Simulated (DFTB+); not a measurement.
# C3H6O3 (dimethyl carbonate): DFTB2, part 2 of 2

DFTB+ 25.1.

**3. The distorted shape at the same level**

File dftb_in.hsd:

```
# DFTB2 energy and gradient
Geometry = GenFormat {
  12 C
  C O H
     1  1     -0.716957     -1.046002      1.943445
     2  2      0.165843     -0.047102      1.445745
     3  1      0.307143     -0.045402      0.124645
     4  2     -0.233857     -0.794302     -0.643555
     5  2      1.150843      0.928598     -0.199355
     6  1      1.401543      1.052498     -1.594555
     7  3     -0.358657     -2.042202      1.681145
     8  3     -2.021000     -0.870500      1.414600
     9  3     -0.725257     -0.918002      3.023445
    10  3      2.099543      1.880498     -1.694555
    11  3      0.478143      1.265898     -2.134455
    12  3      1.840143      0.135398     -1.990055
}
Hamiltonian = DFTB {
  SCC = Yes
  SlaterKosterFiles = Type2FileNames {
    Prefix = "slakos/"
    Separator = ""
    Suffix = ".spl"
    LowerCaseTypeName = Yes
  }
  MaxAngularMomentum {
    C = "p"
    O = "p"
    H = "s"
  }
  SCCTolerance = 1e-08
  MaxSCCIterations = 300
  Filling = Fermi {
    Temperature [Kelvin] = 300
  }
  SpinPolarisation = Colinear {
    UnpairedElectrons = 0
  }
  SpinConstants {
    ShellResolvedSpin = No
    C = -0.023
    O = -0.028
    H = -0.072
  }
}
Analysis {
  PrintForces = Yes
}
Options {
  WriteResultsTag = Yes
}
ParserOptions {
  ParserVersion = 14
}
```

On the command line:

```console
dftb+ > dftb.out
```

Log:

```text
|  DFTB+ development version (commit: a23bfb2)

Reading input file 'dftb_in.hsd'
Parser version: 14

--------------------------------------------------------------------------------
Reading SK-files:
./slakos/cc.spl
./slakos/co.spl
./slakos/ch.spl
./slakos/oo.spl
./slakos/oh.spl
./slakos/hh.spl
Done.

Processed input in HSD format written to 'dftb_pin.hsd'

Starting initialization...
--------------------------------------------------------------------------------
OpenMP threads:              1
Chosen random seed:          1566226134
Current stacksize:           unlimited
Mode:                        Static calculation
Self consistent charges:     Yes
SCC-tolerance:                 0.100000E-07
Max. scc iterations:                    300
Shell resolved Hubbard:      No
Spin polarisation:           Yes
Nr. of up electrons:            18.000000
Nr. of down electrons:          18.000000
Periodic boundaries:         No
Electronic solver:           Relatively robust
Mixer:                       Broyden mixer
Mixing parameter:                  0.200000
Nr. of chrg. vec. in memory:            300
Max. SCC-cycles:                        300
Electronic temperature:              0.950045E-03 H      0.258520E-01 eV
Initial charges:             Set automatically (system chrg:   0.000E+00)
Included shells:             C:  s, p
                             O:  s, p
                             H:  s
Spin coupling constants:     C   1(s)-1(s):  -0.230000E-01
                             C   1(s)-2(p):  -0.230000E-01
                             C   2(p)-1(s):  -0.230000E-01
                             C   2(p)-2(p):  -0.230000E-01
                             O   1(s)-1(s):  -0.280000E-01
                             O   1(s)-2(p):  -0.280000E-01
                             O   2(p)-1(s):  -0.280000E-01
                             O   2(p)-2(p):  -0.280000E-01
                             H   1(s)-1(s):  -0.720000E-01
Extra options:
                             Mulliken analysis
                             Force calculation
Force type                   original

--------------------------------------------------------------------------------

***  Geometry step: 0

 iSCC Total electronic   Diff electronic      SCC error
    1   -0.17741804E+02    0.00000000E+00    0.55321887E+00
    2   -0.17746257E+02   -0.17741804E+02    0.29254168E+00
    3   -0.17767092E+02   -0.44533441E-02    0.16155378E+00
    4   -0.17774118E+02   -0.20834960E-01    0.31293821E-01
    5   -0.17774440E+02   -0.70259630E-02    0.14336764E-01
    6   -0.17774508E+02   -0.32190404E-03    0.21610139E-02
    7   -0.17774508E+02   -0.67809836E-04    0.11037385E-02
    8   -0.17774509E+02   -0.45055978E-06    0.12684960E-03
    9   -0.17774509E+02   -0.63401293E-06    0.22030926E-03
   10   -0.17774509E+02    0.21541595E-08    0.11093125E-03
   11   -0.17774509E+02   -0.11064561E-07    0.17278218E-04
   12   -0.17774509E+02   -0.33886991E-08    0.11880297E-05
   13   -0.17774509E+02   -0.87354124E-10    0.48287325E-06
   14   -0.17774509E+02   -0.34461323E-12    0.71369174E-07
   15   -0.17774509E+02   -0.60396133E-13    0.18182456E-08

Total Energy:                      -17.3316668644 H         -471.6187 eV
Extrapolated to 0K:                -17.3316668644 H         -471.6187 eV
Total Mermin free energy:          -17.3316668644 H         -471.6187 eV
Force related energy:              -17.3316668644 H         -471.6187 eV

--------------------------------------------------------------------------------
--------------------------------------------------------------------------------
SCC                                    +       0.03 ( 88.1%)       0.05 ( 92.5%)
--------------------------------------------------------------------------------
Missing                                +       0.00 ( 11.9%)       0.00 (  7.5%)
Total                                  =       0.03 (100.0%)       0.05 (100.0%)
--------------------------------------------------------------------------------
```

detailed.out:

```text
Fermi distribution function

Calculation with static geometry

********************************************************************************
 iSCC Total electronic   Diff electronic      SCC error
   15   -0.17774509E+02   -0.60396133E-13    0.18182456E-08
********************************************************************************

 Total charge:    -0.00000000

 Atomic gross charges (e)
 Atom           Charge
    1       0.05834499
    2      -0.27902286
    3       0.73343139
    4      -0.53204301
    5      -0.29376747
    6       0.03272445
    7       0.06426415
    8      -0.01020167
    9       0.05885361
   10       0.05310259
   11       0.05755905
   12       0.05675477

Nr. of electrons (up):     18.00000000
Atom populations (up)
 Atom       Population
    1       1.97082750
    2       3.13951143
    3       1.63328430
    4       3.26602150
    5       3.14688373
    6       1.98363778
    7       0.46786792
    8       0.50510084
    9       0.47057320
   10       0.47344871
   11       0.47122047
   12       0.47162261

l-shell populations (up)
 Atom Sh.   l       Population
    1   1   0       0.62726288
    1   2   1       1.34356462
    2   1   0       0.85173894
    2   2   1       2.28777249
    3   1   0       0.48242572
    3   2   1       1.15085859
    4   1   0       0.86907030
    4   2   1       2.39695120
    5   1   0       0.85072833
    5   2   1       2.29615541
    6   1   0       0.60942047
    6   2   1       1.37421731
    7   1   0       0.46786792
    8   1   0       0.50510084
    9   1   0       0.47057320
   10   1   0       0.47344871
   11   1   0       0.47122047
   12   1   0       0.47162261

Orbital populations (up)
 Atom Sh.   l   m       Population  Label
    1   1   0   0       0.62726288  s
    1   2   1  -1       0.43636355  p_y
    1   2   1   0       0.47305111  p_z
    1   2   1   1       0.43414995  p_x
    2   1   0   0       0.85173894  s
    2   2   1  -1       0.80538895  p_y
    2   2   1   0       0.67520505  p_z
    2   2   1   1       0.80717849  p_x
    3   1   0   0       0.48242572  s
    3   2   1  -1       0.38799427  p_y
    3   2   1   0       0.36658224  p_z
    3   2   1   1       0.39628207  p_x
    4   1   0   0       0.86907030  s
    4   2   1  -1       0.76964690  p_y
    4   2   1   0       0.85040573  p_z
    4   2   1   1       0.77689857  p_x
    5   1   0   0       0.85072833  s
    5   2   1  -1       0.80364606  p_y
    5   2   1   0       0.67307067  p_z
    5   2   1   1       0.81943868  p_x
    6   1   0   0       0.60942047  s
    6   2   1  -1       0.49154899  p_y
    6   2   1   0       0.39245573  p_z
    6   2   1   1       0.49021260  p_x
    7   1   0   0       0.46786792  s
    8   1   0   0       0.50510084  s
    9   1   0   0       0.47057320  s
   10   1   0   0       0.47344871  s
   11   1   0   0       0.47122047  s
   12   1   0   0       0.47162261  s

Nr. of electrons (down):     18.00000000
Atom populations (down)
 Atom       Population
    1       1.97082750
    2       3.13951143
    3       1.63328430
    4       3.26602150
    5       3.14688373
    6       1.98363778
    7       0.46786792
    8       0.50510084
    9       0.47057320
   10       0.47344871
   11       0.47122047
   12       0.47162261

l-shell populations (down)
 Atom Sh.   l       Population
    1   1   0       0.62726288
    1   2   1       1.34356462
    2   1   0       0.85173894
    2   2   1       2.28777249
    3   1   0       0.48242572
    3   2   1       1.15085859
    4   1   0       0.86907030
    4   2   1       2.39695120
    5   1   0       0.85072833
    5   2   1       2.29615541
    6   1   0       0.60942047
    6   2   1       1.37421731
    7   1   0       0.46786792
    8   1   0       0.50510084
    9   1   0       0.47057320
   10   1   0       0.47344871
   11   1   0       0.47122047
   12   1   0       0.47162261

Orbital populations (down)
 Atom Sh.   l   m       Population  Label
    1   1   0   0       0.62726288  s
    1   2   1  -1       0.43636355  p_y
    1   2   1   0       0.47305111  p_z
    1   2   1   1       0.43414995  p_x
    2   1   0   0       0.85173894  s
    2   2   1  -1       0.80538895  p_y
    2   2   1   0       0.67520505  p_z
    2   2   1   1       0.80717849  p_x
    3   1   0   0       0.48242572  s
    3   2   1  -1       0.38799427  p_y
    3   2   1   0       0.36658224  p_z
    3   2   1   1       0.39628207  p_x
    4   1   0   0       0.86907030  s
    4   2   1  -1       0.76964690  p_y
    4   2   1   0       0.85040573  p_z
    4   2   1   1       0.77689857  p_x
    5   1   0   0       0.85072833  s
    5   2   1  -1       0.80364606  p_y
    5   2   1   0       0.67307067  p_z
    5   2   1   1       0.81943868  p_x
    6   1   0   0       0.60942047  s
    6   2   1  -1       0.49154899  p_y
    6   2   1   0       0.39245573  p_z
    6   2   1   1       0.49021260  p_x
    7   1   0   0       0.46786792  s
    8   1   0   0       0.50510084  s
    9   1   0   0       0.47057320  s
   10   1   0   0       0.47344871  s
   11   1   0   0       0.47122047  s
   12   1   0   0       0.47162261  s

Spin  up
Fermi level:                        -0.0999248992 H           -2.7191 eV
Band energy:                        -8.4297961394 H         -229.3864 eV
TS:                                  0.0000000000 H            0.0000 eV
Band free energy (E-TS):            -8.4297961394 H         -229.3864 eV
Extrapolated E(0K):                 -8.4297961394 H         -229.3864 eV
Input / Output electrons (up):     18.0000000000     18.0000000000

Spin  down
Fermi level:                        -0.0999248992 H           -2.7191 eV
Band energy:                        -8.4297961394 H         -229.3864 eV
TS:                                  0.0000000000 H            0.0000 eV
Band free energy (E-TS):            -8.4297961394 H         -229.3864 eV
Extrapolated E(0K):                 -8.4297961394 H         -229.3864 eV
Input / Output electrons (down):     18.0000000000     18.0000000000

Energy H0:                         -17.8152485452 H         -484.7776 eV
Energy SCC:                          0.0407395520 H            1.1086 eV
Energy SPIN:                         0.0000000000 H            0.0000 eV
Total Electronic energy:           -17.7745089932 H         -483.6690 eV
Repulsive energy:                    0.4428421288 H           12.0503 eV
Total energy:                      -17.3316668644 H         -471.6187 eV
Extrapolated to 0:                 -17.3316668644 H         -471.6187 eV
Total Mermin free energy:          -17.3316668644 H         -471.6187 eV
Force related energy:              -17.3316668644 H         -471.6187 eV

Non-constrained calculation

SCC converged

Total Forces
    1     -0.072339455203      0.019830802646     -0.032628672486
    2     -0.014236871282     -0.005248549205      0.050452401933
    3     -0.006505639606     -0.010880968724     -0.015982644677
    4     -0.012975480846     -0.018060426986     -0.018456748778
    5      0.027936926819      0.032846911287     -0.004913078311
    6      0.002607060383      0.002821207578     -0.002923105420
    7     -0.000907276063     -0.009296870871     -0.004962270675
    8      0.081435182067     -0.011235736230      0.033575647675
    9     -0.007104849684     -0.001512841003      0.009761926332
   10      0.005351126873      0.005685361286     -0.005976581460
   11     -0.007154899163      0.002109976470     -0.004552057034
   12      0.003894175704     -0.007058866245     -0.003394817099

Maximal derivative component:        0.814352E-01 au

Dipole moment:    0.31691510    0.20236656    0.18132696 au
Dipole moment:    0.80551791    0.51436454    0.46088720 Debye
```

Run time: 0.16 s. Hardware: 1 thread of Intel Xeon Platinum 8175M at 2.50GHz (Skylake/Cascade Lake), shared host.

**4. Results**

What follows sums up all 2 parts.

At DFTB2:

| quantity | value |
| --- | --- |
| first shape: total energy | -17.36316 Eh |
| first shape: dipole moment | 0.77 D |
| first shape: HOMO energy | -5.82 eV |
| first shape: LUMO energy | 0.96 eV |
| first shape: HOMO–LUMO gap | 6.78 eV |
| first shape: largest force on an atom | 2.274 eV/Å |
| distorted shape: total energy | -17.33167 Eh |
| distorted shape: dipole moment | 1.06 D |
| distorted shape: HOMO energy | -5.92 eV |
| distorted shape: LUMO energy | 0.48 eV |
| distorted shape: HOMO–LUMO gap | 6.40 eV |
| distorted shape: largest force on an atom | 4.566 eV/Å |
| energy change with the C1–H8 bond stretched from 1.091 to 1.418 Å | 0.857 eV |

What this shows: With the C1–H8 bond stretched from 1.091 to 1.418 Å the energy rises by 0.86 eV (19.8 kcal/mol). The first shape isn't relaxed at this level, so the change isn't measured from a minimum. The largest force (first shape) is 2.27 eV/Å: the shape isn't a stationary point for this species at this level. The dipole (first shape) comes from point charges on the atoms alone, without atomic dipoles, so it is partial. The dipole (distorted shape) comes from point charges on the atoms alone, without atomic dipoles, so it is partial.
